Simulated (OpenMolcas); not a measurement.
# C3H6O (oxetane): a chain of runs

We compute a series of 12 runs (HF/ANO-R0, CASSCF(2,2)/ANO-R1, CASPT2[IPEA 0](2,2)/ANO-R1, CASPT2[IPEA 0.15](2,2)/ANO-R1, PC-NEVPT2(2,2)/ANO-R1, CASPT2(2,2)/ANO-R1, MC-PDFT[tBLYP](2,2)/ANO-R1, MC-PDFT[tOPBE](2,2)/ANO-R1, and more) of C3H6O. 

The calculation is run with OpenMolcas 26.06.

1 further run of the same task is left out (it didn't finish).

## (1) The structure to begin with

C3H6O has 10 atoms, charge 0, and is taken as a singlet. As SMILES, `C1COC1`. The shape is that of a PBE0-D4/def2-TZVP optimisation.

Bond lengths: C1–C2 1.532 Å, C2–O3 1.434 Å, C1–C4 1.532 Å, O3–C4 1.434 Å, C1–H5 1.089 Å, C1–H6 1.089 Å, C2–H7 1.095 Å, C2–H8 1.095 Å, C4–H9 1.095 Å, C4–H10 1.095 Å. Some angles: C1–C2–O3 91.9°, C2–C1–C4 84.4°, C2–O3–C4 91.7°, C1–C4–O3 91.9°, C1–C2–H7 115.7°, C1–C2–H8 115.8°, O3–C2–H7 111.7°, O3–C2–H8 111.8°, C2–C1–H5 115.3°, C2–C1–H6 115.5°.

## (2) A single-point energy at HF/ANO-R0 (sfX2C) (run 1)

Input file step1.inp:

```
>>> EXPORT MOLCAS_PRINT=2

&GATEWAY
 XBAS
 C.ANO-R0
 O.ANO-R0
 H.ANO-R0
 End of Basis
 ZMAT
 C1
 C2 1 1.531559
 O3 2 1.433955 1 91.92341
 C4 3 1.433956 2 91.71893 1 0.66949
 H5 1 1.08905 2 115.25435 3 114.70598
 H6 1 1.089007 5 109.31838 4 132.01987
 H7 2 1.094993 3 111.74594 4 -118.01098
 H8 2 1.094769 7 108.96611 3 124.01948
 H9 4 1.094982 3 111.7463 2 118.00979
 H10 4 1.094773 9 108.96805 3 -124.02123
 End of ZMAT
 Finite
 RX2C

&SEWARD

&SCF
 PrOrbitals = 1 2

&LOCALISATION
 Occupied
 Freeze
 Pipek-Mezey

&LOCALISATION
 FileOrb = $Project.LocOrb
 Virtual
 Pipek-Mezey
```

Started as:

```console
$ export MOLCAS_MEM=1860
$ pymolcas step1.inp > step1.log
```

What it wrote:

```text
--- Start Module: gateway ---
[...]
--- Stop Module: gateway /rc=_RC_ALL_IS_WELL_ ---
[...]
      Basis functions           26
[...]
       Convergence after  10 Iterations
[...]
::    Total SCF energy                               -191.3216118375
[...]
      Total spin, S                                     0.0000000000
[...]
      Total electronic charge=   32.000000
      Total            charge=   -0.000000
[...]
      Dipole Moment (debye):
      Origin of the operator (angstrom)=    0.7515    0.0043    0.8284
                   X= -7.2441E-01               Y= -3.9622E-03               Z= -7.9854E-01           Total=  1.0782E+00
      Quadrupole Moment (debye*angstrom):
[...]
--- Start Module: localisation ---
[...]
--- Stop Module: localisation /rc=_RC_ALL_IS_WELL_ ---
--- Start Module: localisation ---
[...]
--- Stop Module: localisation /rc=_RC_ALL_IS_WELL_ ---
[...]
```

It took 2.7 s on 1 thread of Arm Neoverse V1, shared host; peak memory 0.37 GiB.

## (3) The vertical excitations at CASSCF(2,2)/ANO-R1 (sfX2C, RICD fitting, 3 states averaged) (run 2)

Input file step2.input:

```
&gateway
 xbas
 C.ANO-R0
 O.ANO-R0
 H.ANO-R0
 End of Basis
 zmat
 C1
 C2 1 1.531559
 O3 2 1.433955 1 91.92341
 C4 3 1.433956 2 91.71893 1 0.66949
 H5 1 1.08905 2 115.25435 3 114.70598
 H6 1 1.089007 5 109.31838 4 132.01987
 H7 2 1.094993 3 111.74594 4 -118.01098
 H8 2 1.094769 7 108.96611 3 124.01948
 H9 4 1.094982 3 111.7463 2 118.00979
 H10 4 1.094773 9 108.96805 3 -124.02123
 End of ZMAT
 finite
 rx2c

&seward

&rasscf
 fileorb
 $CurrDir/step1.LocOrb
 alter
 2
 1 9 16
 1 17 20
 spin
 1
 nactel
 2 0 0
 inactive
 15
 ras2
 2
 ciroot
 3 3 1
 orblisting
 Nothing
>>> COPY $Project.RunFile RUNFIL1
>>> COPY $Project.RasOrb INPORB

&gateway
 xbas
 C.ANO-R1
 O.ANO-R1
 H.ANO-R1
 End of Basis
 zmat
 C1
 C2 1 1.531559
 O3 2 1.433955 1 91.92341
 C4 3 1.433956 2 91.71893 1 0.66949
 H5 1 1.08905 2 115.25435 3 114.70598
 H6 1 1.089007 5 109.31838 4 132.01987
 H7 2 1.094993 3 111.74594 4 -118.01098
 H8 2 1.094769 7 108.96611 3 124.01948
 H9 4 1.094982 3 111.7463 2 118.00979
 H10 4 1.094773 9 108.96805 3 -124.02123
 End of ZMAT
 ricd
 finite
 rx2c

&seward
>>> COPY $Project.RunFile RUNFIL2

&expbas

&rasscf
 fileorb
 $Project.ExpOrb
 spin
 1
 nactel
 2 0 0
 inactive
 15
 ras2
 2
 ciroot
 3 3 1
 orblisting
 NoCore
```

Started as:

```console
$ export MOLCAS_MEM=1860
$ pymolcas step2.input > step2.log
```

What it wrote:

```text
--- Start Module: gateway ---
[...]
--- Stop Module: gateway /rc=_RC_ALL_IS_WELL_ ---
[...]
      Basis functions           26
[...]
      Number of active orbitals                  2
[...]
      Spin quantum number                      0.0
[...]
      Active orbitals                            2
[...]
      Number of CSFs                             3
[...]
      Number of root(s) required                 3
[...]
      Convergence after 44 iterations
[...]
      printout of CI-coefficients larger than  0.05 for root  1
      energy=    -191.282852
      conf/sym  11     Coeff  Weight
             1  20   0.73077 0.53402
             2  ud   0.63232 0.39983
             3  02   0.25720 0.06615
[...]
      Natural orbitals and occupation numbers for root  1
      sym 1:   1.999714   0.000286
      Natural orbitals and occupation numbers for root  2
      sym 1:   1.001850   0.998150
      Natural orbitals and occupation numbers for root  3
      sym 1:   0.000286   1.999714
      ************************************************************************************************************************
      *                                                    Final results                                                     *
[...]
::    RASSCF root number  1 Total energy:   -191.28285226
::    RASSCF root number  2 Total energy:   -190.98700983
::    RASSCF root number  3 Total energy:   -190.53444551
[...]
      Basis functions           86
[...]
--- Start Module: expbas ---
[...]
--- Stop Module: expbas /rc=_RC_ALL_IS_WELL_ ---
--- Start Module: rasscf ---
[...]
      Convergence after 30 iterations
[...]
      Natural orbitals and occupation numbers for root  1
      sym 1:   1.999786   0.000214
      Natural orbitals and occupation numbers for root  2
      sym 1:   1.000965   0.999035
      Natural orbitals and occupation numbers for root  3
      sym 1:   0.000214   1.999786
      ************************************************************************************************************************
      *                                                    Final results                                                     *
[...]
::    RASSCF root number  1 Total energy:   -192.04262752
::    RASSCF root number  2 Total energy:   -191.74579515
::    RASSCF root number  3 Total energy:   -191.32868356
[...]
      Total electronic charge=   32.000000
      Total            charge=   -0.000000
[...]
      Dipole Moment (debye):
      Origin of the operator (angstrom)=    0.7515    0.0043    0.8284
                   X= -2.6956E+00               Y= -1.8430E-02               Z= -2.9715E+00           Total=  4.0120E+00
      Quadrupole Moment (debye*angstrom):
[...]
--- Stop Module: rasscf /rc=_RC_ALL_IS_WELL_ ---
[...]
```

Wall time 14 s (1 thread of Arm Neoverse V1, shared host); peak memory 0.37 GiB.

The roots found:

```
excited state  energy (eV)
            1        8.077
            2       19.427
```

Run 3 isn't shown in full; the table further down has it.

## (4) The vertical excitations at CASPT2[IPEA 0.15](2,2)/ANO-R1 (sfX2C, RICD fitting, ipea shift 0.15 Eh, pt2 variant MS, real shift 0.3 Eh, 3 states averaged) (run 4)

Input file step4.inp:

```
&GATEWAY
XBAS
C.ANO-R1
O.ANO-R1
H.ANO-R1
End of Basis
ZMAT
C1
C2 1 1.531559
O3 2 1.433955 1 91.92341
C4 3 1.433956 2 91.71893 1 0.66949
H5 1 1.08905 2 115.25435 3 114.70598
H6 1 1.089007 5 109.31838 4 132.01987
H7 2 1.094993 3 111.74594 4 -118.01098
H8 2 1.094769 7 108.96611 3 124.01948
H9 4 1.094982 3 111.7463 2 118.00979
H10 4 1.094773 9 108.96805 3 -124.02123
End of ZMAT
RICD
FINITE
RX2C
&SEWARD
&RASSCF
FILEORB=$CurrDir/step2.RasOrb
SPIN=1
NACTEL=2 0 0
INACTIVE=15
RAS2=2
CIROOT=3 3 1
ORBLISTING=NoCore
&CASPT2
MULTISTATE=all
IPEA=0.15
SHIFT=0.3
PROPERTIES
```

Started as:

```console
$ export MOLCAS_MEM=1860
$ pymolcas step4.inp > step4.log
```

What it wrote:

```text
--- Start Module: gateway ---
[...]
--- Stop Module: gateway /rc=_RC_ALL_IS_WELL_ ---
[...]
      Basis functions           86
[...]
--- Start Module: rasscf ---
[...]
      Number of active orbitals                  2
[...]
      Spin quantum number                      0.0
[...]
      Active orbitals                            2
[...]
      Number of CSFs                             3
[...]
      Number of root(s) required                 3
[...]
      Convergence after  4 iterations
[...]
      printout of CI-coefficients larger than  0.05 for root  1
      energy=    -192.042627
      conf/sym  11     Coeff  Weight
             1  20   0.97920 0.95883
             2  ud   0.20263 0.04106
[...]
      Natural orbitals and occupation numbers for root  1
      sym 1:   1.999786   0.000214
      Natural orbitals and occupation numbers for root  2
      sym 1:   1.000964   0.999036
      Natural orbitals and occupation numbers for root  3
      sym 1:   0.000214   1.999786
      ************************************************************************************************************************
      *                                                    Final results                                                     *
[...]
::    RASSCF root number  1 Total energy:   -192.04262745
::    RASSCF root number  2 Total energy:   -191.74579478
[...]
--- Stop Module: rasscf /rc=_RC_ALL_IS_WELL_ ---
[...]
--- Start Module: caspt2 ---
[...]
      Total electronic charge=   32.000000
      Total            charge=   -0.000000
[...]
      Dipole Moment (debye):
      Origin of the operator (angstrom)=    0.7515    0.0043    0.8284
                   X= -2.9471E+00               Y= -1.7078E-02               Z= -3.2488E+00           Total=  4.3864E+00
      Quadrupole Moment (debye*angstrom):
[...]
::    CASPT2 Root  3     Total energy:   -192.06448174
[...]
::    MS-CASPT2 Root  1     Total energy:   -192.66960648
::    MS-CASPT2 Root  2     Total energy:   -192.41785447
::    MS-CASPT2 Root  3     Total energy:   -192.06447930
[...]
--- Stop Module: caspt2 /rc=_RC_ALL_IS_WELL_ ---
[...]
```

Run time: 8.4 s. Hardware: 1 thread of Arm Neoverse V1, shared host; peak memory 0.086 GiB.

The roots found:

```
excited state  energy (eV)
            1        6.851
            2       16.466
```

Runs 5 to 11 aren't shown in full; the table further down has their settings and results.

## (5) The vertical excitations at MC-PDFT[ftBLYP](2,2)/ANO-R1 (sfX2C, RICD fitting, hybrid share 0.25, 3 states averaged) (run 12)

Input file step12.input:

```
* C3H6O MC-PDFT

&GATEWAY
  XBAS
  C.ANO-R1
  O.ANO-R1
  H.ANO-R1
  End of Basis
  ZMAT
  C1
  C2 1 1.531559
  O3 2 1.433955 1 91.92341
  C4 3 1.433956 2 91.71893 1 0.66949
  H5 1 1.08905 2 115.25435 3 114.70598
  H6 1 1.089007 5 109.31838 4 132.01987
  H7 2 1.094993 3 111.74594 4 -118.01098
  H8 2 1.094769 7 108.96611 3 124.01948
  H9 4 1.094982 3 111.7463 2 118.00979
  H10 4 1.094773 9 108.96805 3 -124.02123
  End of ZMAT
  RICD
  Finite
  RX2C

&SEWARD

&RASSCF
  FileOrb
  $CurrDir/step2.RasOrb
  Spin
  1
  Nactel
  2 0 0
  Inactive
  15
  Ras2
  2
  CIRoot
  3 3 1
  OrbListing
  NoCore

&MCPDFT
  KSDFT
  FT:BLYP
  Lambda
  0.25
```

Started as:

```console
$ export MOLCAS_MEM=1860
$ pymolcas step12.input > step12.log
```

What it wrote:

```text
--- Start Module: gateway ---
[...]
--- Stop Module: gateway /rc=_RC_ALL_IS_WELL_ ---
[...]
      Basis functions           86
[...]
--- Start Module: rasscf ---
[...]
      Number of active orbitals                  2
[...]
      Spin quantum number                      0.0
[...]
      Active orbitals                            2
[...]
      Number of CSFs                             3
[...]
      Number of root(s) required                 3
[...]
      Convergence after  4 iterations
[...]
      printout of CI-coefficients larger than  0.05 for root  1
      energy=    -192.042627
      conf/sym  11     Coeff  Weight
             1  20   0.97920 0.95883
             2  ud   0.20263 0.04106
[...]
      Natural orbitals and occupation numbers for root  1
      sym 1:   1.999786   0.000214
      Natural orbitals and occupation numbers for root  2
      sym 1:   1.000964   0.999036
      Natural orbitals and occupation numbers for root  3
      sym 1:   0.000214   1.999786
      ************************************************************************************************************************
      *                                                    Final results                                                     *
[...]
::    RASSCF root number  1 Total energy:   -192.04262745
::    RASSCF root number  2 Total energy:   -191.74579478
::    RASSCF root number  3 Total energy:   -191.32868400
[...]
      Total electronic charge=   32.000000
      Total            charge=   -0.000000
[...]
      Dipole Moment (debye):
      Origin of the operator (angstrom)=    0.7515    0.0043    0.8284
                   X= -2.6956E+00               Y= -1.8351E-02               Z= -2.9716E+00           Total=  4.0121E+00
      Quadrupole Moment (debye*angstrom):
[...]
--- Stop Module: rasscf /rc=_RC_ALL_IS_WELL_ ---
[...]
--- Start Module: mcpdft ---
[...]
 ###    WARNING: Deprecation warning: KSDF should be replaced                ###
 ###    with FUNC keyword                                                    ###
 ###############################################################################
[...]
::    MCPDFT root number  1 Total energy:   -192.91165586
::    MCPDFT root number  2 Total energy:   -192.66361444
::    MCPDFT root number  3 Total energy:   -192.30362407
--- Stop Module: mcpdft /rc=_RC_ALL_IS_WELL_ ---
[...]
```

It took 9.9 s on 1 thread of Arm Neoverse V1, shared host; peak memory 0.086 GiB.

The roots found:

```
excited state  energy (eV)
            1        6.750
            2       16.545
```

## (6) All runs side by side

```
run                                                                                                                          level  swaps  integral approximation       partner  energy (Eh)  dipole moment (D) of the reference  wall time
  1                                                                                                              HF/ANO-R0 (sfX2C)      –                    none          base  -191.321612                                1.08      2.7 s
  2                                                                    CASSCF(2,2)/ANO-R1 (sfX2C, RICD fitting, 3 states averaged)      2                    RICD          base  -192.042628                                3.12       14 s
  3       CASPT2[IPEA 0](2,2)/ANO-R1 (sfX2C, RICD fitting, ipea shift 0 Eh, pt2 variant XMS, real shift 0.2 Eh, 3 states averaged)      0                    RICD          base  -192.693370                                3.12      7.5 s
  4  CASPT2[IPEA 0.15](2,2)/ANO-R1 (sfX2C, RICD fitting, ipea shift 0.15 Eh, pt2 variant MS, real shift 0.3 Eh, 3 states averaged)      0                    RICD          base  -192.669606                                3.12      8.4 s
  5                                       PC-NEVPT2(2,2)/ANO-R1 (sfX2C, RICD fitting, pt2 variant QD-PC-NEVPT2, 3 states averaged)      0                    RICD          base  -192.689988                                3.12      6.9 s
  6             CASPT2(2,2)/ANO-R1 (sfX2C, RICD fitting, ipea shift 0.25 Eh, pt2 variant MS, real shift 0.1 Eh, 3 states averaged)      0                    RICD          base  -192.673473                                3.12      7.8 s
  7                                                            MC-PDFT[tBLYP](2,2)/ANO-R1 (sfX2C, RICD fitting, 3 states averaged)      0                    RICD          base  -193.121048                                   –       21 s
  8                                                            CASSCF(2,2)/ANO-R1 (sfX2C, RICD fitting, root 2, 3 states averaged)      0                    RICD          base  -191.745795                                   –       12 s
  9                                                            MC-PDFT[tOPBE](2,2)/ANO-R1 (sfX2C, RICD fitting, hybrid share 0.25)      0                    RICD  C2–H8 1.64 Å  -192.816383                                2.52      9.6 s
 10                                                                    CASSCF(2,2)/ANO-R1 (sfX2C, RICD fitting, 3 states averaged)      0                    RICD          base  -192.042627                                3.12        6 s
 11                           CASPT2[IPEA 0](1,2)/ANO-R1 (sfX2C, RICD fitting, ipea shift 0 Eh, pt2 variant SS, real shift 0.1 Eh)      0                    RICD        cation  -192.326140                                   –      8.1 s
 12                                        MC-PDFT[ftBLYP](2,2)/ANO-R1 (sfX2C, RICD fitting, hybrid share 0.25, 3 states averaged)      0                    RICD          base  -192.911656                                3.12      9.9 s
```

## (7) Summary of results

| quantity | value |
| --- | --- |
| run 12, MC-PDFT[ftBLYP](2,2)/ANO-R1: energy of the lowest of 3 roots | -192.91166 Eh |
| run 12, MC-PDFT[ftBLYP](2,2)/ANO-R1: dipole moment (CASSCF density) | 3.12 D |
| run 12, MC-PDFT[ftBLYP](2,2)/ANO-R1: lowest excitation energy within this active space | 6.75 eV |

In run 1 the basis is minimal, so the values are rough. All runs together took 1.9 min, the longest 21 s.
